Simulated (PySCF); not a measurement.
Gas-phase reaction: 3 (CH3)3SiH = 3 CH3SiH3 + C2H6 + C4H6 (cyclic)

Energies from PySCF, thermal terms from the rigid-rotor harmonic-oscillator model, ideal gas at 1 bar. † marks an energy on the PBE0/def2-TZVP geometry and frequencies; other levels use their own. MP2 freezes the core. 6-31G* has spherical d functions here. All species are closed-shell singlets. B3LYP is the form with VWN-RPA correlation. MP2 isn't extrapolated to the basis-set limit; its ΔH°(298 K) is 400.4 kJ in def2-SVP and 456.6 kJ in def2-TZVPP. The harmonic model lacks anharmonicity and excited electronic states, which grow with temperature; levels with a mode under 35 cm⁻¹ are left out. Internal rotation in (CH3)3SiH, CH3SiH3, C2H6 is treated as a harmonic vibration of one conformer, which makes the entropy rough.

ΔH° and ΔS° at 298 K: B3LYP/6-31G* 380 kJ, 260 J/K; B3LYP/def2-TZVP† 401 kJ, 262 J/K; MP2/def2-SVP† 400 kJ, 262 J/K; PBE0/def2-SVP† 416 kJ, 262 J/K; PBE0/def2-TZVP 439 kJ, 262 J/K.

Task: With the heat capacities included, give log10 K (1 bar) at 500, 600, 800, 1200, 2500 K from B3LYP/6-31G*, B3LYP/def2-TZVP†, MP2/def2-SVP†, PBE0/def2-SVP†, PBE0/def2-TZVP.

Result: 
```
T (K)  B3LYP/6-31G*  B3LYP/def2-TZVP†  MP2/def2-SVP†  PBE0/def2-SVP†  PBE0/def2-TZVP
-----  ------------  ----------------  -------------  --------------  --------------
500           -26.4             -28.5          -28.4           -30.1           -32.4
600           -20.0             -21.7          -21.6           -23.0           -25.0
800           -12.0             -13.3          -13.2           -14.3           -15.7
1200           -4.2              -5.0           -5.0            -5.7            -6.7
2500            3.6               3.1            3.1             2.8             2.3
```
